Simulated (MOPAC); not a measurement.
MOPAC input (PM3):

```
PM3 FORCE THERMO(298,298) PRECISE LET GEO-OK AUX(PRECISION=9) THREADS=1
CH3NO

N    -1.07037260 1    0.16985652 1    0.10895622 1
C     0.29748360 1    0.36570917 1   -0.05356950 1
O     1.01266935 1   -0.62201076 1   -0.07706530 1
H    -1.45825664 1   -0.73845207 1    0.20313873 1
H    -1.69021273 1    0.94095167 1    0.13411055 1
H     0.66414684 1    1.39970898 1   -0.15249065 1
```

This planar formamide structure is a saddle point at PM3, with one imaginary mode (the NH₂ wag, printed as -172.9 cm⁻¹). The zero-point energy leaves that mode out, but the thermochemistry printed later in the run counts it as real.

From the last part of the output:

```
     H    6   0.338582   4.406950   0.525964   0.105086   0.054282   4.702229

          HEAT OF FORMATION =     -40.531332 KCALS/MOLE

          ZERO POINT ENERGY      27.205 KCAL/MOL

         NOTE: SYSTEM IS NOT A GROUND STATE, THEREFORE ZERO POINT
         ENERGY IS NOT MEANINGFULL. ZERO POINT ENERGY PRINTED
         DOES NOT INCLUDE THE  1 IMAGINARY FREQUENCIES

           NORMAL COORDINATE ANALYSIS (Total motion = 1 Angstrom)

   Root No.       1         2         3         4         5         6         7         8

                 1 A"      1 A'      2 A"      3 A"      2 A'      3 A'      4 A'      5 A'

                -172.9     494.8     736.3     942.2    1009.9    1105.1    1295.5    1625.4

           1   -0.0000   -0.0764   -0.0000    0.0000    0.0419   -0.0317   -0.1063   -0.0736
           2    0.0000   -0.0666    0.0000   -0.0000    0.0530    0.0451    0.0150   -0.0008
           3   -0.0807    0.0000   -0.0197    0.0160    0.0000    0.0000   -0.0000    0.0000
           4    0.0000   -0.0611    0.0000   -0.0000   -0.0038    0.0050    0.1600    0.0205
           5   -0.0000    0.1011   -0.0000    0.0000   -0.0103   -0.0192   -0.0499   -0.0190
           6    0.0223   -0.0000    0.0350   -0.1391   -0.0000   -0.0000    0.0000   -0.0000
           7    0.0000    0.1291   -0.0000    0.0000   -0.0268   -0.0048    0.0067    0.0066
           8   -0.0000    0.0008    0.0000   -0.0000   -0.0145   -0.0331    0.0405    0.0177
           9    0.0055    0.0000   -0.0271    0.0397    0.0000   -0.0000    0.0000    0.0000
          10    0.0000   -0.2547    0.0000    0.0000   -0.2373   -0.1808   -0.2931    0.3430
          11   -0.0000   -0.1827   -0.0000   -0.0000   -0.1258   -0.0494   -0.0870    0.2281
          12    0.3264    0.0000    0.4306    0.0465    0.0000    0.0000   -0.0000    0.0000
          13    0.0000    0.1063   -0.0000    0.0000    0.3450    0.1538   -0.1622    0.3483
          14   -0.0000   -0.1779    0.0000   -0.0000   -0.1276   -0.0616    0.0290   -0.2186
          15    0.5040   -0.0000   -0.3155    0.1461   -0.0000   -0.0000    0.0000   -0.0000
          16   -0.0000   -0.1112    0.0000    0.0000   -0.2191    0.4830   -0.0804   -0.0182
          17    0.0000    0.0687   -0.0000   -0.0000   -0.1295    0.2381   -0.1978   -0.0533
          18   -0.0611   -0.0000    0.1722    0.6126   -0.0000   -0.0000    0.0000   -0.0000

   Root No.       9        10        11        12

                 6 A'      7 A'      8 A'      9 A'

                1886.9    2914.6    3473.0    3546.7

           1   -0.0247   -0.0030    0.0055   -0.0334
           2   -0.0148    0.0014   -0.0573   -0.0091
           3   -0.0000   -0.0000   -0.0000    0.0000
           4    0.1745    0.0331   -0.0002    0.0024
           5    0.2667   -0.0764   -0.0004    0.0000
           6    0.0000    0.0000    0.0000    0.0000
           7   -0.1066    0.0045    0.0006   -0.0003
           8   -0.2021    0.0083    0.0002   -0.0001
           9   -0.0000   -0.0000   -0.0000   -0.0000
          10    0.1281   -0.0048   -0.2861    0.1916
          11    0.0844   -0.0020    0.4586   -0.3617
          12    0.0000   -0.0000    0.0000   -0.0000
          13   -0.0061    0.0040    0.2068    0.2534
          14   -0.0267   -0.0142    0.3366    0.4860
          15   -0.0000    0.0000    0.0000    0.0000
          16   -0.1670   -0.4229   -0.0050   -0.0045
          17    0.1768    0.7764    0.0030    0.0027
          18   -0.0000    0.0000    0.0000    0.0000

           MASS-WEIGHTED COORDINATE ANALYSIS (NORMAL COORDINATES)

   Root No.       1         2         3         4         5         6         7         8

                 1 A"      1 A'      2 A"      3 A"      2 A'      3 A'      4 A'      5 A'

                -172.9     494.8     736.3     942.2    1009.9    1105.1    1295.5    1625.4

           1   -0.0000   -0.3328   -0.0000    0.0000    0.2631   -0.1828   -0.4778   -0.4174
           2    0.0000   -0.2900    0.0000   -0.0000    0.3332    0.2603    0.0673   -0.0043
           3   -0.4432    0.0000   -0.1246    0.0734    0.0000    0.0000   -0.0000    0.0000
           4    0.0000   -0.2466    0.0000   -0.0000   -0.0220    0.0268    0.6659    0.1078
           5   -0.0000    0.4080   -0.0000    0.0000   -0.0601   -0.1025   -0.2078   -0.1000
           6    0.1133   -0.0000    0.2051   -0.5920   -0.0000   -0.0000    0.0000   -0.0000
           7    0.0000    0.6013   -0.0000    0.0000   -0.1800   -0.0294    0.0322    0.0403
           8   -0.0000    0.0035    0.0000   -0.0000   -0.0976   -0.2040    0.1945    0.1074
           9    0.0322    0.0000   -0.1837    0.1951    0.0000   -0.0000    0.0000    0.0000
          10    0.0000   -0.2977    0.0000    0.0000   -0.4000   -0.2798   -0.3534    0.5216
          11   -0.0000   -0.2136   -0.0000   -0.0000   -0.2122   -0.0765   -0.1048    0.3469
          12    0.4805    0.0000    0.7318    0.0573    0.0000    0.0000   -0.0000    0.0000
          13    0.0000    0.1242   -0.0000    0.0000    0.5817    0.2382   -0.1956    0.5298
          14   -0.0000   -0.2080    0.0000   -0.0000   -0.2151   -0.0954    0.0349   -0.3324
          15    0.7421   -0.0000   -0.5361    0.1801   -0.0000   -0.0000    0.0000   -0.0000
          16   -0.0000   -0.1300    0.0000    0.0000   -0.3693    0.7478   -0.0969   -0.0277
          17    0.0000    0.0804   -0.0000   -0.0000   -0.2183    0.3686   -0.2385   -0.0811
          18   -0.0899   -0.0000    0.2926    0.7553   -0.0000   -0.0000    0.0000   -0.0000

   Root No.       9        10        11        12

                 6 A'      7 A'      8 A'      9 A'

                1886.9    2914.6    3473.0    3546.7

           1   -0.0629   -0.0121    0.0292   -0.1790
           2   -0.0377    0.0055   -0.3040   -0.0485
           3   -0.0000   -0.0000   -0.0000    0.0000
           4    0.4124    0.1228   -0.0008    0.0118
           5    0.6303   -0.2835   -0.0018    0.0002
           6    0.0000    0.0000    0.0000    0.0000
           7   -0.2907    0.0192    0.0034   -0.0016
           8   -0.5511    0.0355    0.0010   -0.0006
           9   -0.0000   -0.0000   -0.0000   -0.0000
          10    0.0877   -0.0052   -0.4069    0.2753
          11    0.0577   -0.0021    0.6522   -0.5195
          12    0.0000   -0.0000    0.0000   -0.0000
          13   -0.0041    0.0043    0.2941    0.3639
          14   -0.0183   -0.0153    0.4787    0.6981
          15   -0.0000    0.0000    0.0000    0.0000
          16   -0.1143   -0.4544   -0.0071   -0.0065
          17    0.1210    0.8343    0.0043    0.0039
          18   -0.0000    0.0000    0.0000    0.0000

          DESCRIPTION OF VIBRATIONS

 VIBRATION          1    1A"         ATOM PAIR     ENERGY CONTRIBUTION    RADIAL
 FREQUENCY          -172.86         N 1 -- H 4         +49.4% (-99.9%)      0.0%
 TRANSITION DIPOLE   1.5242         N 1 -- H 5         +32.8% (-99.9%)      0.0%
 TRAVEL (Ang.)       0.6577         C 2 -- H 6          +9.5% (-73.5%)      0.0%
 REDUCED MASS        0.9018         N 1 -- C 2          +6.3% (-60.1%)      0.0%
 EFFECTIVE MASS      0.1881
 FORCE CONSTANT     -0.0159

 VIBRATION          2    1A'         ATOM PAIR     ENERGY CONTRIBUTION    RADIAL
 FREQUENCY           494.80         N 1 -- C 2         +31.2% (151.3%)      1.5%
 TRANSITION DIPOLE   0.5839         C 2 -- O 3         +19.7% (120.4%)      0.1%
 TRAVEL (Ang.)       0.2043         N 1 -- H 4         +19.6% (120.1%)     30.9%
 REDUCED MASS        3.2658         C 2 -- H 6         +15.2% (105.7%)     97.8%
 EFFECTIVE MASS     22.4830         N 1 -- H 5         +14.3% (102.6%)     42.7%
 FORCE CONSTANT      0.4711

 VIBRATION          3    2A"         ATOM PAIR     ENERGY CONTRIBUTION    RADIAL
 FREQUENCY           736.31         N 1 -- H 4         +58.2% ( 54.4%)      0.0%
 TRANSITION DIPOLE   0.4306         N 1 -- H 5         +20.3% ( 32.2%)      0.0%
 TRAVEL (Ang.)       0.4655         C 2 -- O 3          +9.1% ( 21.5%)      0.0%
 REDUCED MASS        0.4226         C 2 -- H 6          +6.4% ( 18.1%)      0.0%
 EFFECTIVE MASS      1.8682
 FORCE CONSTANT      0.1350

 VIBRATION          4    3A"         ATOM PAIR     ENERGY CONTRIBUTION    RADIAL
 FREQUENCY           942.18         C 2 -- H 6         +73.3% ( 92.4%)      0.0%
 TRANSITION DIPOLE   0.0187         C 2 -- O 3         +14.2% ( 40.7%)      0.0%
 TRAVEL (Ang.)       0.1979         N 1 -- C 2         +11.7% ( 36.9%)      0.0%
 REDUCED MASS        1.8274         N 1 -- H 5          +0.7% (  8.9%)      0.0%
 EFFECTIVE MASS      4.0895
 FORCE CONSTANT      0.9558

 VIBRATION          5    2A'         ATOM PAIR     ENERGY CONTRIBUTION    RADIAL
 FREQUENCY          1009.94         N 1 -- H 4         +38.6% ( 84.6%)      1.8%
```
